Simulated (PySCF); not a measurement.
Z-matrix (Å, degrees):
```
C
C 1 1.3155
H 2 1.0836 1 121.35
H 2 1.0836 3 117.35 1 179.97
C 1 1.4617 2 148.26 3 -179.94
H 5 1.0841 1 118.81 2 -73.58
H 5 1.0841 6 114.32 1 -148.41
C 1 1.4618 2 148.31 3 -0.04
H 8 1.0841 1 118.79 2 73.58
H 8 1.0841 9 114.32 1 148.43
```
Charge 0, multiplicity 1.

**Question.** Give the HOMO, total energy and LUMO at the level B3LYP-D3(BJ)/def2-TZVP in PySCF.

**Answer.** 
* **HOMO**: -7.20 eV
* **total energy**: -156.0360 Ha
* **LUMO**: -0.10 eV
